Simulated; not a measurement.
Cost and result for the atomization energy of `N#CC1C=CCC1` (14 atoms, 14 bonds).

```xyz
14

N    -1.632    2.518   -0.864
C    -1.388    1.440   -0.543
C    -1.062    0.076   -0.133
C    -0.213   -0.613   -1.179
C     1.041   -0.748   -0.771
C     1.264   -0.185    0.599
C    -0.162    0.029    1.125
H    -2.013   -0.439    0.037
H    -0.607   -0.894   -2.147
H     1.836   -1.178   -1.369
H     1.825    0.755    0.534
H     1.844   -0.850    1.243
H    -0.268    0.919    1.745
H    -0.466   -0.832    1.722
```

Charge 0, multiplicity 1. All single points use the PBE0-D4/def2-TZVP geometry. Program: an electronic-structure code. All runs use 2 threads of an AMD EPYC 7R13 on a shared host and a share of an NVIDIA H100 80 GB. Times are those of one run each, without the atoms' runs, and a repeat can differ threefold. Electronic energies, without spin–orbit coupling; frozen cores. CCSD(T)/CBS adds CCSD(T) − MP2 in def2-TZVPP to the MP2 limit, and its time is that of the two runs behind it. T1 = 0.012. HSE06 is the plane-wave form, built on full-range PBE exchange.

CCSD(T)/CBS is a level of theory with its own doubt, some kJ/mol a heavy atom from the limit and from the frozen cores, so smaller differences don't rank the functionals.

```tsv
level	functions	wall time	atomization (kJ/mol)	difference from CCSD(T)/CBS	per bond
LDA (SPW92)/def2-TZVPP	315	3.5 s	7323.0	984.7	70.3
BLYP-D4/def2-TZVPP	315	3.6 s	6368.7	30.4	2.2
PBE0-D4/def2-TZVPP	315	4.1 s	6437.5	99.2	7.1
r2SCANh-D4/def2-TZVPP	315	4.2 s	6323.5	-14.8	-1.1
r2SCAN-D4/def2-TZVPP (with forces)	315	4.2 s	6364.4	26.1	1.9
HSE06-D4/def2-TZVPP	315	5.5 s	6442.4	104.1	7.4
MP2/def2-QZVPP	609	5.5 s	6432.7	94.4	6.7
B97M-V/def2-TZVPP	315	6 s	6358.2	19.9	1.4
CCSD(T)/def2-SVP	133	6 s	6105.4	-232.9	-16.6
CAM-B3LYP-D4/def2-TZVPP	315	8 s	6377.9	39.6	2.8
ωB97M-V/def2-TZVPP (with forces)	315	11 s	6375.9	37.6	2.7
CCSD(T)/def2-TZVPP	315	46 s	6187.9	-150.4	-10.7
CCSD(T)/CBS(def2)	–	52 s	6338.3	0.0	0.0
```

From BLYP to BHLYP (50 % exact exchange), in def2-TZVPP and without D4, the atomization energy moves by −184.3 kJ/mol: exact exchange takes away binding that semilocal exchange gives to molecules. The D4 term adds +51.8 kJ/mol with B3LYP and +27.4 kJ/mol with PBE0; it sums over pairs of atoms, weighted by their polarisabilities, and B3LYP, whose exchange is more repulsive, gets the larger term. Leaving LDA and LC-ωPBE aside and taking each functional with its dispersion term where it has one, the values, not all of them listed here, spread over 424.8 kJ/mol, from BHLYP-D4 to PBE-D4. LDA lies +782.2 kJ/mol from PBE without D4, its usual overbinding.

B3LYP here is the variant with VWN-RPA as its local correlation; programs differ in this.
